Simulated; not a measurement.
Two isomers of C4H7N: A = `C1=NCCC1`, B = `C=C=C(C)N`.

Program: an electronic-structure code. Geometries: PBE0-D4/def2-TZVP. ΔE: electronic, gas phase. CCSD(T)/CBS is the MP2 limit (def2-TZVPP, def2-QZVPP) plus CCSD(T) − MP2 in def2-TZVPP, frozen cores. DFT in def2-TZVPP. One conformer a species, not always the lowest.

A:

```xyz
12

C    -0.531    1.286    0.094
N     0.252    1.242   -0.898
C     0.862   -0.084   -0.952
C     0.084   -0.976    0.032
C    -0.637    0.038    0.925
H    -1.069    2.203    0.333
H     0.842   -0.457   -1.978
H     1.917    0.020   -0.676
H     0.729   -1.655    0.589
H    -0.645   -1.584   -0.508
H    -1.672   -0.228    1.152
H    -0.133    0.193    1.887
```

B:

```xyz
12

C     1.6627    1.3186    0.8668
C     0.6695    0.5903    0.4453
C    -0.3421   -0.0995   -0.0211
C    -0.2176   -0.9569   -1.2421
N    -1.6350   -0.0436    0.5232
H     2.3939    0.9375    1.5770
H     1.8071    2.3427    0.5273
H    -0.4646   -1.9984   -1.0075
H     0.7951   -0.9270   -1.6391
H    -0.9150   -0.6169   -2.0130
H    -1.6685    0.4010    1.4285
H    -2.0858   -0.9478    0.5548
```

(1) Which is lower in electronic energy at CCSD(T)/CBS, and by how much? (Estimate.)

(2) Give E(B) − E(A) in kJ/mol with BLYP-D4, CCSD(T)/def2-TZVPP, CCSD/def2-TZVPP, PBE-D4, CCSD(T)/def2-SVP, HF/def2-TZVPP, PBE0-D4. (Estimate.)

(3) Does the order hold for the free energy at 298.15 K (harmonic terms from PBE0-D4)? (Best estimate.)

Largest T1 diagnostic: 0.012.

## Answers

(1) Computed: A, by 112.7 kJ/mol.

(2) Computed: BLYP-D4 80.5, CCSD(T)/def2-TZVPP 117.3, CCSD/def2-TZVPP 118.5, PBE-D4 99.9, CCSD(T)/def2-SVP 125.7, HF/def2-TZVPP 111.3, PBE0-D4 114.1. None reverses the order clearly.

(3) The program gave: Yes: G(B) − G(A) = +98.7 kJ/mol, for one conformer each.

From BLYP to BHLYP (50 % exact exchange), in def2-TZVPP and without D4, E(B) − E(A) moves by +30.2 kJ/mol. Leaving LDA and LC-ωPBE aside and taking each functional with its dispersion term where it has one, the values, not all of them listed here, spread over 45.9 kJ/mol, from BLYP-D4 to PBE-QIDH. LDA lies +13.2 kJ/mol from PBE without D4.

Wall times of runs on species here (12 atoms): BLYP-D4/def2-TZVPP single point (2 runs), 1.2 to 1.8 s each; PBE-D4/def2-TZVPP single point (2 runs), 1.6 to 2.2 s each; PBE0-D4/def2-TZVPP single point (2 runs), 2.3 to 4.5 s each; MP2/def2-QZVPP single point (2 runs), 17 to 22 s each; PBE0-D4/def2-TZVP relaxation (2 runs), 20 to 21 s each; PBE0-D4/def2-TZVP vibrational analysis (2 runs), 93 s to 2.2 min each. They ran on 4 threads of Arm Neoverse V2 or Intel Xeon Platinum 8581C. The hosts were shared, and the program was a development build.
